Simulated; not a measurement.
Molecule: C$_{3}$H$_{9}$BN (charge 0, doublet). It need not be the lowest isomer of its formula. 
Structure (B3LYP-D3(BJ)/def2-TZVP minimum search):
```xyz
14

C      1.2883     0.7696     0.7908
B      0.4573    -0.2645     0.0148
C      1.1131    -1.6300    -0.4515
N     -0.8966    -0.0275    -0.2992
C     -1.7249     1.1222     0.0055
H      2.3304     0.5894     1.0336
H      0.9227     1.7266     1.1475
H      0.4279    -2.2869    -0.9945
H      1.4961    -2.1926     0.4059
H      1.9758    -1.4479    -1.1002
H     -1.3870    -0.7460    -0.8106
H     -1.1481     1.8618     0.5549
H     -2.5861     0.8429     0.6196
H     -2.1003     1.5971    -0.9058
```
Charge 0, spin multiplicity 2.


Quantity: enthalpy of formation at 298 K (from the atomisation energy, B3LYP-D3(BJ)/def2-TZVP harmonic zero-point and thermal terms from the program, and the atoms' enthalpies of formation in the G2/97 table, which holds older values for B and Si; no spin-orbit terms, and no core term in the frozen-core levels), in kcal/mol. Correlated levels leave the core frozen unless marked. Open shells are spin-unrestricted. Spin-orbit coupling is left out. No relativistic terms. The coupled-cluster limit lacks core correlation, which all-electron functionals hold. CBS(X,Y): correlation extrapolated as X^-3; Hartree-Fock from the larger set.

| level | program | enthalpy of formation at 298 K (kcal/mol) |
|---|---|---|
| r2SCAN-D3(BJ)/def2-TZVPD | unnamed code + dftd3 | -8.2 |
| BHLYP-D4/def2-TZVPD | unnamed code + dftd4 | 21.2 |
| BHLYP/def2-TZVPD | unnamed code | 27.4 |
| r2SCANh-D4/def2-TZVPD | unnamed code + dftd4 | -2.5 |
| LC-wPBE-D3(BJ)/def2-TZVPD | unnamed code + dftd3 | -8.7 |
| RPA@PBE/cc-pVQZ | unnamed code | 64.4 |
| RI-MP2/cc-pVQZ | unnamed code | 1.7 |

**Question.** Estimate the value at CCSD(T)/CBS(cc-pVTZ,cc-pVQZ) as computed with an electronic-structure code.

**Answer.** 2.6 kcal/mol
